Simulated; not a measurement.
Ideal-gas functions of C2H4OS, SMILES `C1OCS1` at 298.15 K and 1 bar, from a frequency run at PBE0-D4/def2-TZVP.

Molar mass 76.12 g/mol, point group C2v (symmetry number 2), electronic degeneracy 1, moments of inertia 42.692, 73.124, 109.32 u Å². Harmonic wavenumbers (cm⁻¹, unscaled): 76, 582, 727, 836, 921, 941, 1019, 1121, 1136, 1174, 1288, 1343, 1509, 1533, 3040, 3047, 3095, 3096.

Use S(trans) = R[1.5 ln M + 2.5 ln T − 1.1517]; rotational temperatures θ = 24.2544 K / I; S(rot) = R[ln(√π/σ · √(T³/θAθBθC)) + 1.5]; for each mode x = 1.438777 ν̃/T, S = R[x/(eˣ − 1) − ln(1 − e⁻ˣ)] and H = RT x/(eˣ − 1); 1 cm⁻¹ = 0.0119627 kJ/mol; R = 8.31446 J/(mol·K).

**Question.** By hand: the entropy, in J/(mol·K).

**Answer.** Translation 162.9. Rotation: θ = 0.5681, 0.3317, 0.2219 K, giving 95.7. Vibration, mode by mode: 16.70, 2.02, 1.15, 0.75, 0.54, 0.50, 0.36, 0.24, 0.23, 0.19, 0.12, 0.10, 0.05, 0.04, 0.00, 0.00, 0.00, 0.00, in all 23.0. Electronic 0.0. Sum 281.6 J/(mol·K).

**Question.** By hand: H − E and G − E in kJ/mol, counted from the electronic energy.

**Answer.** Zero-point energy ½ × 26484 × 0.0119627 = 158.4; thermal vibration 3.5; translation, rotation and pV give 4 RT = 9.9. H − E = 171.8 kJ/mol, and G − E = 171.8 − 298.15 × 281.6/1000 = 87.8 kJ/mol.

Vibration gives 8 % of the entropy, 16.7 J/(mol·K) of it from the mode under 150 cm⁻¹: soft modes count most, and the harmonic formula is weakest for them.

Wall times of runs on this molecule (8 atoms): PBE0-D4/def2-TZVP relaxation, 11 s; PBE0-D4/def2-TZVP vibrational analysis, 35 s. They ran on 2 threads of Intel Xeon Platinum 8581C. The hosts were shared, so the times are rough. The program was a development build.
